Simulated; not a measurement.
We consider hcp Sc, described by HSE06 (plane waves, PAW).

An unreconstructed slab of the (0001) face, at its r²SCAN geometry and not relaxed again under HSE06, has 4 atoms, two equal faces of 9.593 Å² each and an energy of -8542.0176 eV. A bulk cell of 2 atoms with the same orientation and in-plane k mesh has -4271.8085 eV. Energies are extrapolated to zero smearing.

Run with plane-wave cutoff 500 eV, 12×12×1 k mesh (along the axes of the cell as run), Fermi–Dirac smearing 0.1 eV, scalar-relativistic PAW data made under PBE.

Worked out: γ = (E_slab − N E_bulk per atom)/2A = [-8542.0176 − 4 × (-4271.8085/2)]/(2 × 9.593) = 0.0834 eV/Å². With 16.022 J/m² per eV/Å² this is 1.34 J/m², or 0.80 eV per surface cell and face.

Note: exact exchange on metals is sensitive to the k mesh and can open a false gap; the run warned that its exchange threshold was loose for the stress.
